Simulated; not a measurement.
Reactions of C₃H₄O, SMILES `C=C=CO`.

Isolated molecules relaxed with PBE0-D4/def2-TZVP; ΔE leaves out vibrations. CBS: MP2 limit from def2 TZ/QZ plus the TZ coupled-cluster correction, frozen cores. This one scheme is used for every species, atoms too. Functionals use def2-TZVPP. Open shells (•) are unrestricted, without spin–orbit coupling. Spin–orbit coupling would lower the free atoms: a little for C, O. Each species was taken in one conformer, which may not be the lowest.

| reaction | CCSD(T)/CBS(def2) (kJ/mol) |
| --- | --- |
| `C=C=CO` → `CC=C=O` | ? |
| `C=C=CO` → `CC1=CO1` | 178 |
| `C=C=CO` + H–F → `C=C=CF` + H₂O | 19 |
| `C=C=CO` + CH₃OH → `C=C=COC` + H₂O | -22 |
| `C=C=CO` → `C=C1CO1` | 26 |
| `C=C=CO` → 3 C• + 4 H• + O• | 3350 |
| `C=C=CO` → `OC1C=C1` | ? |
| `C=C=CO` → `C#CCO` | 12 |

(1) Fill in the missing values. (An estimate is asked.)

Largest T1 diagnostic: 0.029, for `CC1=CO1`, so its coupled-cluster energy is less sure.

## Answers

(1) The calculation gave: `C=C=CO` → `CC=C=O`: -98.6 kJ/mol; `C=C=CO` → `OC1C=C1`: +69.8 kJ/mol.

Wall times of runs on species here: PBE0-D4/def2-TZVP vibrational analysis (10 runs), 0.8 s to 1.7 min each. They ran on 2 to 4 threads of various Arm Neoverse and Intel Xeon processors (where recorded). Some shared hosts; development build.
